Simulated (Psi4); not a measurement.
# H2S2 (SMILES SS): B3LYP/def2-TZVPP

Aim: the vertical ionisation energy of H2S2 at B3LYP/def2-TZVPP, from 2 runs. 

The calculation is run with Psi4 1.11.

1 further run of the same task is left out (it didn't finish).

**1. The system as given**

H2S2 has 4 atoms, charge 0, and is taken as a singlet. SMILES: `SS`. Geometry: relaxed at PBE0-D4/def2-TZVP.

Bond lengths: S1–S2 2.046 Å, S1–H3 1.347 Å, S2–H4 1.347 Å. Angles: S1–S2–H4 98.6°, S2–S1–H3 98.6°.

**2. The energy at B3LYP/def2-TZVPP**

The input, h2s2.xyz:

```xyz
4
H2S2
S      0.784480    -0.789210     0.166690
S      0.060220     1.121560     0.067360
H     -0.225420    -1.352590     0.856880
H     -0.619290     1.020250    -1.090950
```

The input, h2s2_ase.py:

```python
import numpy as np
from ase.calculators.psi4 import Psi4
from ase.io import read

atoms = read('h2s2.xyz')
calc = Psi4(atoms=atoms, method='b3lyp', basis='def2-TZVPP', memory='2200MB', num_threads=1, charge=0, multiplicity=1, label='calc', reference='rks')
calc.psi4.set_options({'puream': True, 'e_convergence': 1e-09, 'd_convergence': 1e-08, 'scf_type': 'pk', 'dft_radial_points': 99, 'dft_spherical_points': 590})
atoms.calc = calc

print(f'energy: {atoms.get_potential_energy():.6f} eV')
```

The run is started by

```bash
$ python h2s2_ase.py
```

calc.dat:

```text
[...]
  Running in c1 symmetry.
[...]
  Nuclear repulsion =   85.443143382187586
[...]
  Multiplicity = 1
[...]
  Nalpha       = 17
  Nbeta        = 17
[...]
    Number of basis functions: 112
[...]
   @RKS iter   1:  -797.58452492522952   -1.06732e-01   4.54330e-03 ADIIS/DIIS
[...]
   @RKS iter  10:  -797.64871259625397   -9.09495e-13   2.02755e-09 DIIS
[...]
    Orbital Energies [Eh]
    ---------------------
    Doubly Occupied:
       1A    -88.885982     2A    -88.885981     3A     -7.961561
       4A     -7.961485     5A     -5.925491     6A     -5.925242
       7A     -5.921390     8A     -5.921338     9A     -5.915262
      10A     -5.915261    11A     -0.811304    12A     -0.671887
      13A     -0.459443    14A     -0.411337    15A     -0.361823
      16A     -0.268397    17A     -0.267223
[...]
  @RKS Final Energy:  -797.64871259625397
   => Energetics <=
    Nuclear Repulsion Energy =             85.4431433821875856
    One-Electron Energy =               -1271.3644677225543091
    Two-Electron Energy =                 430.2863138635358382
    DFT Exchange-Correlation Energy =     -42.0137021194231295
    Empirical Dispersion Energy =           0.0000000000000000
    VV10 Nonlocal Energy =                  0.0000000000000000
    Total Energy =                       -797.6487125962539722
[...]
 Multipole Moments:
 ------------------------------------------------------------------------------------
     Multipole            Electronic (a.u.)      Nuclear  (a.u.)        Total (a.u.)
 ------------------------------------------------------------------------------------
 L = 1.  Multiply by 2.5417464519 to convert [e a0] to [Debye]
 Dipole X            :          1.1140139           -1.5340099           -0.4199960
 Dipole Y            :          0.4383027           -0.6035486           -0.1652459
 Dipole Z            :          0.3086852           -0.4250601           -0.1163749
 Magnitude           :                                                    0.4660965
[...]
```

On the terminal:

```text
energy: -21705.127030 eV
```

Run time: 8.1 s. Hardware: 1 thread of Intel Xeon 6975P-C (Granite Rapids), shared host; peak memory 0.81 GiB.

**3. The doublet cation, same level**

The input, calc.in:

```
memory 2200 mb

molecule molecule1 {
  1 2
  S
  S 1 2.04584
  H 1 1.346721 2 98.63407
  H 2 1.346729 1 98.63403 3 -90.49341
  symmetry c1
}

set globals {
  reference            uks
  puream               true
  e_convergence        1e-09
  d_convergence        1e-08
  scf_type             pk
  dft_radial_points    99
  dft_spherical_points 590
  maxiter              100
}

E, wfn = energy('b3lyp/def2-TZVPP', return_wfn=True)
oeprop(wfn, 'WIBERG_LOWDIN_INDICES', 'MULLIKEN_CHARGES', 'LOWDIN_CHARGES')
print_variables()
```

The run is started by

```bash
$ psi4 -n 1 calc.in calc.out
```

calc.out:

```text
[...]
  Running in c1 symmetry.
[...]
  Nuclear repulsion =   85.443141699956286
[...]
  Multiplicity = 2
[...]
  Nalpha       = 17
  Nbeta        = 16
[...]
    Number of basis functions: 112
[...]
   @UKS iter   1:  -797.26493444554694    2.12813e-01   3.48872e-03 ADIIS/DIIS
[...]
   @UKS iter  13:  -797.28447810894613   -1.20508e-11   4.95067e-09 DIIS
[...]
   @S^2 Observed:                7.559881214E-01
[...]
    Orbital Energies [Eh]
    ---------------------
    Alpha Occupied:
       1A    -89.190215     2A    -89.190214     3A     -8.262586
       4A     -8.262509     5A     -6.225716     6A     -6.225523
       7A     -6.223642     8A     -6.223579     9A     -6.218536
      10A     -6.218494    11A     -1.100638    12A     -0.958083
      13A     -0.732260    14A     -0.691502    15A     -0.634748
      16A     -0.561897    17A     -0.549115
    Alpha Virtual:
      18A     -0.305545    19A     -0.229351    20A     -0.225164
      21A     -0.065895    22A     -0.054450    23A     -0.047766
      24A     -0.027608    25A     -0.013362    26A      0.004789
[...]
  @UKS Final Energy:  -797.28447810894613
   => Energetics <=
    Nuclear Repulsion Energy =             85.4431416999562856
    One-Electron Energy =               -1261.5366041459137705
    Two-Electron Energy =                 420.5618071946824443
    DFT Exchange-Correlation Energy =     -41.7528228576709708
    Empirical Dispersion Energy =           0.0000000000000000
    VV10 Nonlocal Energy =                  0.0000000000000000
    Total Energy =                       -797.2844781089461321
[...]
 Multipole Moments:
 ------------------------------------------------------------------------------------
     Multipole            Electronic (a.u.)      Nuclear  (a.u.)        Total (a.u.)
 ------------------------------------------------------------------------------------
 L = 1.  Multiply by 2.5417464519 to convert [e a0] to [Debye]
 Dipole X            :         -0.7058314            1.2089474            0.5031161
 Dipole Y            :         -0.6997751            1.1985737            0.4987986
 Dipole Z            :          0.0000000            0.0000002            0.0000003
 Magnitude           :                                                    0.7084672
[...]
  Mulliken Charges: (a.u.)
   Center  Symbol    Alpha    Beta     Spin     Total
       1     S     8.08996  7.61426  0.47571  0.29578
       2     S     8.08996  7.61426  0.47570  0.29578
       3     H     0.41004  0.38574  0.02430  0.20422
       4     H     0.41004  0.38574  0.02430  0.20422
   Total alpha = 17.00000, Total beta = 16.00000, Total charge =  1.00000
  Lowdin Charges: (a.u.)
   Center  Symbol    Alpha    Beta     Spin     Total
       1     S     7.93105  7.46315  0.46790  0.60580
       2     S     7.93105  7.46315  0.46790  0.60579
[...]
```

Wall time 14 s (1 thread of Intel Xeon 6975P-C (Granite Rapids), shared host); peak memory 0.81 GiB.

**4. What came out**

Level: B3LYP/def2-TZVPP.

| quantity | value |
| --- | --- |
| singlet H2S2: total energy | -797.64871 Eh |
| singlet H2S2: dipole moment | 1.18 D |
| singlet H2S2: HOMO energy | -7.27 eV |
| singlet H2S2: LUMO energy | -1.14 eV |
| singlet H2S2: HOMO–LUMO gap | 6.14 eV |
| doublet cation: total energy | -797.28448 Eh |
| doublet cation: HOMO energy (highest over α and β) | -14.10 eV |
| doublet cation: LUMO energy (lowest over α and β) | -12.57 eV |
| doublet cation: ⟨S²⟩ | 0.756 |
| vertical ionisation energy (to the doublet cation) | 9.911 eV |

Removing an electron at fixed nuclei costs 9.91 eV (229 kcal/mol). −ε(HOMO) before ionisation, 7.27 eV, is 2.64 eV below this ionisation energy.
